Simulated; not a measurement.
## Molecular dynamics of CH9PSi

Input file:

```yaml
crystal:
  periodic: [false, false, false]
  atoms:
    - { symbol: Si, position_ang: [-0.251549, 0.005488, 0.145514] }
    - { symbol: C, position_ang: [0.168194, 0.121747, 2.309418] }
    - { symbol: H, position_ang: [-0.478123, 0.222486, 3.192168] }
    - { symbol: H, position_ang: [0.657074, -0.854871, 2.340219] }
    - { symbol: H, position_ang: [0.888602, 0.941615, 2.294716] }
    - { symbol: H, position_ang: [1.247521, -0.093522, 0.045078] }
    - { symbol: H, position_ang: [-0.563769, 1.195781, -0.681785] }
    - { symbol: H, position_ang: [-0.736985, -1.331924, -0.25021] }
    - { symbol: P, position_ang: [-2.865417, 0.545585, 1.050283] }
    - { symbol: H, position_ang: [-3.150033, 0.068434, -0.264684] }
    - { symbol: H, position_ang: [-3.161841, -0.72136, 1.647661] }
    - { symbol: H, position_ang: [-0.969773, 0.283541, 1.629025] }
basis:
  gaussian: { orbitals: "6-31G*" }
hamiltonian:
  xc: b3lyp
md:
  timestep: 0.5
  n_steps: 200
  ensemble: nve
  temperature: 300.0
  initial_velocities: maxwell_boltzmann
  seed: 8669
```

Run as:

```bash
$ dft run input.yaml --threads 1 --pin off --max-ram 2048MiB --backend cpu --events-out ev --progress --plain --runs-dir out
```

It starts at the highest image of a converged band. Of that band: Neighbouring images differ by up to 3.3 eV, so the band resolves the path poorly. A vibrational analysis at the climbing image gives one clearly imaginary mode, 1440i cm⁻¹: a first-order saddle point.

Output, in part (one step line in 4, the closing report, with atoms numbered from 0):

```
md step     0: t =     0.00 fs  T =   300.0 K  F+E_penalty+E_count = -18346.61576287 eV  E_kin = 0.387780 eV  conserved = -18346.22798287 eV  (25 SCF iters)
md step     4: t =     2.00 fs  T =   196.0 K  F+E_penalty+E_count = -18346.47969741 eV  E_kin = 0.253360 eV  conserved = -18346.22633716 eV  (23 SCF iters)
md step     8: t =     4.00 fs  T =   100.4 K  F+E_penalty+E_count = -18346.35526318 eV  E_kin = 0.129773 eV  conserved = -18346.22548972 eV  (24 SCF iters)
md step    12: t =     6.00 fs  T =   166.8 K  F+E_penalty+E_count = -18346.44184402 eV  E_kin = 0.215571 eV  conserved = -18346.22627256 eV  (28 SCF iters)
md step    16: t =     8.00 fs  T =   281.9 K  F+E_penalty+E_count = -18346.59136474 eV  E_kin = 0.364407 eV  conserved = -18346.22695778 eV  (28 SCF iters)
md step    20: t =    10.00 fs  T =   322.9 K  F+E_penalty+E_count = -18346.64491717 eV  E_kin = 0.417425 eV  conserved = -18346.22749236 eV  (27 SCF iters)
md step    24: t =    12.00 fs  T =   300.6 K  F+E_penalty+E_count = -18346.61388418 eV  E_kin = 0.388570 eV  conserved = -18346.22531413 eV  (27 SCF iters)
md step    28: t =    14.00 fs  T =   529.6 K  F+E_penalty+E_count = -18346.91213209 eV  E_kin = 0.684500 eV  conserved = -18346.22763185 eV  (28 SCF iters)
md step    32: t =    16.00 fs  T =   709.1 K  F+E_penalty+E_count = -18347.14436573 eV  E_kin = 0.916620 eV  conserved = -18346.22774530 eV  (27 SCF iters)
md step    36: t =    18.00 fs  T =   755.6 K  F+E_penalty+E_count = -18347.20191628 eV  E_kin = 0.976744 eV  conserved = -18346.22517246 eV  (27 SCF iters)
md step    40: t =    20.00 fs  T =  1050.7 K  F+E_penalty+E_count = -18347.58444674 eV  E_kin = 1.358085 eV  conserved = -18346.22636187 eV  (27 SCF iters)
md step    44: t =    22.00 fs  T =  1405.6 K  F+E_penalty+E_count = -18348.04553580 eV  E_kin = 1.816938 eV  conserved = -18346.22859747 eV  (28 SCF iters)
md step    48: t =    24.00 fs  T =  1593.8 K  F+E_penalty+E_count = -18348.28655161 eV  E_kin = 2.060208 eV  conserved = -18346.22634328 eV  (28 SCF iters)
md step    52: t =    26.00 fs  T =  1822.9 K  F+E_penalty+E_count = -18348.58429634 eV  E_kin = 2.356303 eV  conserved = -18346.22799372 eV  (27 SCF iters)
md step    56: t =    28.00 fs  T =  1959.6 K  F+E_penalty+E_count = -18348.75898144 eV  E_kin = 2.532973 eV  conserved = -18346.22600830 eV  (28 SCF iters)
md step    60: t =    30.00 fs  T =  2224.7 K  F+E_penalty+E_count = -18349.10310937 eV  E_kin = 2.875629 eV  conserved = -18346.22747991 eV  (26 SCF iters)
md step    64: t =    32.00 fs  T =  2395.3 K  F+E_penalty+E_count = -18349.32457165 eV  E_kin = 3.096194 eV  conserved = -18346.22837770 eV  (27 SCF iters)
md step    68: t =    34.00 fs  T =  2419.9 K  F+E_penalty+E_count = -18349.35287895 eV  E_kin = 3.127964 eV  conserved = -18346.22491512 eV  (28 SCF iters)
md step    72: t =    36.00 fs  T =  2675.8 K  F+E_penalty+E_count = -18349.68713480 eV  E_kin = 3.458684 eV  conserved = -18346.22845075 eV  (27 SCF iters)
md step    76: t =    38.00 fs  T =  2781.7 K  F+E_penalty+E_count = -18349.82269390 eV  E_kin = 3.595662 eV  conserved = -18346.22703235 eV  (26 SCF iters)
md step    80: t =    40.00 fs  T =  2845.2 K  F+E_penalty+E_count = -18349.90427111 eV  E_kin = 3.677642 eV  conserved = -18346.22662872 eV  (26 SCF iters)
md step    84: t =    42.00 fs  T =  2951.4 K  F+E_penalty+E_count = -18350.04290238 eV  E_kin = 3.814972 eV  conserved = -18346.22792991 eV  (27 SCF iters)
md step    88: t =    44.00 fs  T =  2907.6 K  F+E_penalty+E_count = -18349.98540251 eV  E_kin = 3.758356 eV  conserved = -18346.22704636 eV  (27 SCF iters)
md step    92: t =    46.00 fs  T =  2835.1 K  F+E_penalty+E_count = -18349.89243664 eV  E_kin = 3.664587 eV  conserved = -18346.22784948 eV  (27 SCF iters)
md step    96: t =    48.00 fs  T =  2661.3 K  F+E_penalty+E_count = -18349.66715446 eV  E_kin = 3.439996 eV  conserved = -18346.22715828 eV  (31 SCF iters)
md step   100: t =    50.00 fs  T =  2454.0 K  F+E_penalty+E_count = -18349.39742565 eV  E_kin = 3.172013 eV  conserved = -18346.22541295 eV  (31 SCF iters)
md step   104: t =    52.00 fs  T =  2479.7 K  F+E_penalty+E_count = -18349.43239186 eV  E_kin = 3.205301 eV  conserved = -18346.22709125 eV  (30 SCF iters)
md step   108: t =    54.00 fs  T =  2477.9 K  F+E_penalty+E_count = -18349.43096206 eV  E_kin = 3.202944 eV  conserved = -18346.22801829 eV  (30 SCF iters)
md step   112: t =    56.00 fs  T =  2409.1 K  F+E_penalty+E_count = -18349.33968140 eV  E_kin = 3.114028 eV  conserved = -18346.22565372 eV  (30 SCF iters)
md step   116: t =    58.00 fs  T =  2543.7 K  F+E_penalty+E_count = -18349.51561839 eV  E_kin = 3.288025 eV  conserved = -18346.22759305 eV  (30 SCF iters)
md step   120: t =    60.00 fs  T =  2639.4 K  F+E_penalty+E_count = -18349.63857226 eV  E_kin = 3.411747 eV  conserved = -18346.22682493 eV  (31 SCF iters)
md step   124: t =    62.00 fs  T =  2750.7 K  F+E_penalty+E_count = -18349.78268062 eV  E_kin = 3.555518 eV  conserved = -18346.22716258 eV  (29 SCF iters)
md step   128: t =    64.00 fs  T =  2805.8 K  F+E_penalty+E_count = -18349.85492888 eV  E_kin = 3.626793 eV  conserved = -18346.22813575 eV  (27 SCF iters)
md step   132: t =    66.00 fs  T =  2742.8 K  F+E_penalty+E_count = -18349.77038062 eV  E_kin = 3.545297 eV  conserved = -18346.22508353 eV  (27 SCF iters)
md step   136: t =    68.00 fs  T =  2897.9 K  F+E_penalty+E_count = -18349.97434928 eV  E_kin = 3.745786 eV  conserved = -18346.22856348 eV  (25 SCF iters)
md step   140: t =    70.00 fs  T =  2873.9 K  F+E_penalty+E_count = -18349.94245475 eV  E_kin = 3.714739 eV  conserved = -18346.22771553 eV  (27 SCF iters)
md step   144: t =    72.00 fs  T =  2725.9 K  F+E_penalty+E_count = -18349.74899790 eV  E_kin = 3.523475 eV  conserved = -18346.22552255 eV  (26 SCF iters)
md step   148: t =    74.00 fs  T =  2770.5 K  F+E_penalty+E_count = -18349.80906688 eV  E_kin = 3.581175 eV  conserved = -18346.22789146 eV  (26 SCF iters)
md step   152: t =    76.00 fs  T =  2704.5 K  F+E_penalty+E_count = -18349.72296735 eV  E_kin = 3.495897 eV  conserved = -18346.22707055 eV  (26 SCF iters)
md step   156: t =    78.00 fs  T =  2621.8 K  F+E_penalty+E_count = -18349.61609801 eV  E_kin = 3.388909 eV  conserved = -18346.22718875 eV  (27 SCF iters)
md step   160: t =    80.00 fs  T =  2551.3 K  F+E_penalty+E_count = -18349.52455595 eV  E_kin = 3.297863 eV  conserved = -18346.22669322 eV  (28 SCF iters)
md step   164: t =    82.00 fs  T =  2526.6 K  F+E_penalty+E_count = -18349.49180381 eV  E_kin = 3.265850 eV  conserved = -18346.22595343 eV  (28 SCF iters)
md step   168: t =    84.00 fs  T =  2639.3 K  F+E_penalty+E_count = -18349.63966570 eV  E_kin = 3.411526 eV  conserved = -18346.22813956 eV  (27 SCF iters)
md step   172: t =    86.00 fs  T =  2563.5 K  F+E_penalty+E_count = -18349.54103468 eV  E_kin = 3.313582 eV  conserved = -18346.22745293 eV  (27 SCF iters)
md step   176: t =    88.00 fs  T =  2461.3 K  F+E_penalty+E_count = -18349.40662490 eV  E_kin = 3.181523 eV  conserved = -18346.22510170 eV  (27 SCF iters)
md step   180: t =    90.00 fs  T =  2580.3 K  F+E_penalty+E_count = -18349.56388531 eV  E_kin = 3.335325 eV  conserved = -18346.22855989 eV  (34 SCF iters)
md step   184: t =    92.00 fs  T =  2499.6 K  F+E_penalty+E_count = -18349.45768853 eV  E_kin = 3.231009 eV  conserved = -18346.22667959 eV  (27 SCF iters)
md step   188: t =    94.00 fs  T =  2421.3 K  F+E_penalty+E_count = -18349.35597111 eV  E_kin = 3.129771 eV  conserved = -18346.22620009 eV  (34 SCF iters)
md step   192: t =    96.00 fs  T =  2447.8 K  F+E_penalty+E_count = -18349.39126921 eV  E_kin = 3.164029 eV  conserved = -18346.22724003 eV  (33 SCF iters)
md step   196: t =    98.00 fs  T =  2479.8 K  F+E_penalty+E_count = -18349.43145864 eV  E_kin = 3.205370 eV  conserved = -18346.22608848 eV  (34 SCF iters)
md step   200: t =   100.00 fs  T =  2589.1 K  F+E_penalty+E_count = -18349.57530869 eV  E_kin = 3.346685 eV  conserved = -18346.22862366 eV  (27 SCF iters)
Total energy: -18349.57563115 eV, -674.3344666558 hartree
Atom 0 at    -1.127399     0.040795    -1.427645 Å, force    -0.838483     1.361350     1.510910 eV/Å
Atom 1 at     1.237268     0.110973     5.871573 Å, force     0.125319    -0.625186    -0.983796 eV/Å
Atom 2 at     2.008697    -0.485165     5.355247 Å, force    -0.113259    -0.014214     0.489087 eV/Å
Atom 3 at     0.294244    -0.424508     5.826865 Å, force    -0.371630     0.007167    -0.473957 eV/Å
Atom 4 at     1.206318     1.061375     5.348240 Å, force    -0.335003     0.322650     0.105568 eV/Å
Atom 5 at    -0.602261     1.360996    -1.971182 Å, force    -0.460485    -0.414955     0.178994 eV/Å
Atom 6 at    -1.855520    -0.694827    -2.496051 Å, force    -0.013932    -0.054889     0.132965 eV/Å
Atom 7 at     0.066854    -0.631237    -0.944442 Å, force     0.426264    -0.588300     0.094381 eV/Å
Atom 8 at    -2.562643     0.501712     0.800726 Å, force     0.726446     0.319863    -2.545087 eV/Å
Atom 9 at    -3.720626     0.670554    -0.098986 Å, force     0.456033    -0.357557     0.805788 eV/Å
Atom 10 at    -2.720649    -0.878740     1.070679 Å, force    -0.296012    -0.265207    -0.178340 eV/Å
Atom 11 at     1.416275     0.224512     6.916233 Å, force     0.694743     0.309276     0.863487 eV/Å
Dipole moment:    -0.055788    -0.180711    -0.174485 e Å
```

The run went to its last step. The conserved energy stayed within 0.28 meV per atom of its start (net change -0.053 meV per atom), so the integration is sound. The kinetic energy rose, since the run started high on the potential surface and went downhill. It ends in pieces (CH4 + H5PSi), so much of that is their flight and rotation, not heat. A run of 0.1 ps of so small a system gives no equilibrium averages. The orbitals stay closed-shell, which can raise the energy where a bond breaks towards radicals; this wasn't checked here.

Between its relaxed ends the band would form Si1–P9, C2–H12 and break Si1–C2, P9–H12. These pairs go: Si1–P9 2.82 → 2.69 Å, C2–H12 1.34 → 1.07 Å, Si1–C2 2.21 → 7.67 Å, P9–H12 2.00 → 7.30 Å. In the last frame they stand as after the step (other bonds may differ from the relaxed reactants and products). Also parted: Si1–H12 1.67 → 8.72 Å. It ends as CH4 + H5PSi. Pairs count as bonded within 1.25 times the sum of covalent radii (0.12 Å more for H–H).

Last frame:

```xyz
12
Properties=species:S:1:pos:R:3
Si -1.127 0.041 -1.428
C 1.237 0.111 5.872
H 2.009 -0.485 5.355
H 0.294 -0.424 5.827
H 1.206 1.061 5.348
H -0.602 1.361 -1.971
H -1.855 -0.695 -2.496
H 0.067 -0.631 -0.944
P -2.563 0.502 0.801
H -3.721 0.671 -0.099
H -2.721 -0.879 1.071
H 1.416 0.225 6.916
```

Time of the run: 12 min on 1 thread of Arm Neoverse V1, on a shared host, peak memory 0.14 GiB.
